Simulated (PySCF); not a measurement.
# N2 (SMILES N#N) at SCS-MP2/def2-TZVPPD

What is the energy change on altering one bond length of N2 at SCS-MP2/def2-TZVPPD? Input form: a Python script.

Program for the calculation: PySCF 2.14.0.

3 further runs of the same task are left out: 3 set aside as unsound or not needed. Runs told in other sessions of the task aren't counted.

## 1. Starting point

N2: 2 atoms, total charge 0, spin state singlet. As SMILES, `N#N`. The shape is that of a PBE0-D4/def2-TZVP optimisation.

Bond lengths: N1–N2 1.090 Å.

## 2. A single-point energy at SCS-MP2/def2-TZVPPD

File input.xyz:

```xyz
2
N2
N      0.465500    -0.150300     0.239800
N     -0.465500     0.150300    -0.239800
```

File input.py:

```python
# N#N
from pyscf import gto, mp

mol = gto.Mole()
mol.atom = 'input.xyz'
mol.basis = 'def2-tzvppd'
mol.verbose = 3
mol.max_memory = 1860
mol.build()

myscf = mol.RHF()
myscf.conv_tol = 1e-10
myscf.kernel()
if not myscf.converged:
    myscf = myscf.newton().run(myscf.mo_coeff, myscf.mo_occ)

pt = mp.MP2(myscf, frozen=2).run()
e_tot = myscf.e_tot + 1.2 * pt.e_corr_os + pt.e_corr_ss / 3
print('Final energy', e_tot)
```

Launch:

```
$ OMP_NUM_THREADS=1 python input.py
```

What it wrote:

```text
converged SCF energy = -108.989875120123
E(RMP2) = -109.361252695393  E_corr = -0.371377575269926
E(SCS-RMP2) = -109.353151922071  E_corr = -0.363276801948298
Final energy -109.35315192207098
```

Run time: 1.6 s. Hardware: 1 thread of Arm Neoverse V1, shared host; peak memory 0.15 GiB.

## 3. The distorted shape

File input.py:

```python
from pyscf import gto, mp

molecule = gto.Mole()
molecule.atom = '''
N      1.210296    -0.390779     0.623478
N     -0.465500     0.150300    -0.239800
'''
molecule.max_memory = 1860
molecule.spin = 0
molecule.verbose = 3
molecule.basis = 'def2-tzvppd'
molecule.build()

calc0 = molecule.RHF()
calc0.conv_tol = 1e-10
calc0.kernel()
if not calc0.converged:
    calc0 = calc0.newton().run(calc0.mo_coeff, calc0.mo_occ)

pt = mp.MP2(calc0, frozen=2).run()
e_final = calc0.e_tot + 1.2 * pt.e_corr_os + pt.e_corr_ss / 3
print('Final energy', e_final)
```

Launch:

```
$ OMP_NUM_THREADS=1 python input.py
```

What it wrote:

```text
converged SCF energy = -108.384602903136
E(RMP2) = -109.236081132398  E_corr = -0.851478229262519
E(SCS-RMP2) = -109.187735949269  E_corr = -0.803133046133425
Final energy -109.18773594926917
```

Run time: 1.3 s. Hardware: 1 thread of Arm Neoverse V1, shared host; peak memory 0.15 GiB.

## 4. Outcome

Level: SCS-MP2/def2-TZVPPD, 2 core orbitals frozen.

| quantity | value |
| --- | --- |
| first shape: total energy | -109.35315 Eh |
| first shape: dipole moment (Hartree–Fock density) | 0.00 D |
| first shape: HOMO energy (Hartree–Fock orbitals) | -16.81 eV |
| first shape: LUMO energy (Hartree–Fock orbitals) | 3.43 eV |
| first shape: HOMO–LUMO gap (Hartree–Fock orbitals) | 20.24 eV |
| first shape: correlation energy (2 core orbitals frozen) | -363.3 mEh |
| distorted shape: total energy | -109.18774 Eh |
| distorted shape: dipole moment (Hartree–Fock density) | 0.00 D |
| distorted shape: HOMO energy (Hartree–Fock orbitals) | -11.38 eV |
| distorted shape: LUMO energy (Hartree–Fock orbitals) | -2.52 eV |
| distorted shape: HOMO–LUMO gap (Hartree–Fock orbitals) | 8.86 eV |
| distorted shape: correlation energy (2 core orbitals frozen) | -803.1 mEh |
| energy change with the N1–N2 bond stretched from 1.090 to 1.961 Å | 4.501 eV |

With the N1–N2 bond stretched from 1.090 to 1.961 Å the energy rises by 4.50 eV (104 kcal/mol). The first shape isn't relaxed at this level, so the change isn't measured from a minimum. A restricted reference can't describe the breaking bond well at this length.
